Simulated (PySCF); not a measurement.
PBE against B3LYP for organic and small non-metal molecules: HOMO–LUMO gap of the Kohn–Sham levels.

Values in eV, from PySCF. Where two bases are given, the first is that of PBE. B3LYP is a level with its own limits.

```tsv
system	basis	PBE	B3LYP	PBE − B3LYP
sulfur hexafluoride singlet	def2-TZVP	6.84	9.63	-2.79
fluoroethane singlet	def2-TZVP	8.24	10.16	-1.92
ethanol singlet	def2-TZVP	6.35	8.26	-1.91
carbon disulfide singlet	def2-TZVP	3.96	5.38	-1.42
Nc1ccccc1 singlet	def2-TZVP	3.96	5.46	-1.51
Cc1ccsc1-c1sccc1C singlet	def2-SVP	3.05	4.30	-1.25
FCCl singlet	def2-TZVP	6.73	8.75	-2.02
C=Cc1ccccc1CC singlet	def2-SVP	4.02	5.47	-1.45
c1cc(-c2ccsc2)cs1 singlet	def2-TZVP	3.72	5.07	-1.35
Brc1ccccc1 singlet	def2-TZVP	4.58	6.11	-1.53
CSCCC(C)C singlet	def2-SVP	5.41	7.02	-1.61
CC(C)/C=C\N singlet	def2-SVP	4.95	6.66	-1.71
S/C=C\c1ccccc1 singlet	def2-SVP	3.44	4.92	-1.48
```

The mean difference from B3LYP is -1.69 eV (median -1.53) and the mean absolute one 1.69 eV (median 1.53); PBE lies above in 0 and below in 13 of 13 cases. It is closest for Cc1ccsc1-c1sccc1C singlet (-1.25), c1cc(-c2ccsc2)cs1 singlet (-1.35), carbon disulfide singlet (-1.42) and furthest off for sulfur hexafluoride singlet (-2.79), FCCl singlet (-2.02), fluoroethane singlet (-1.92).
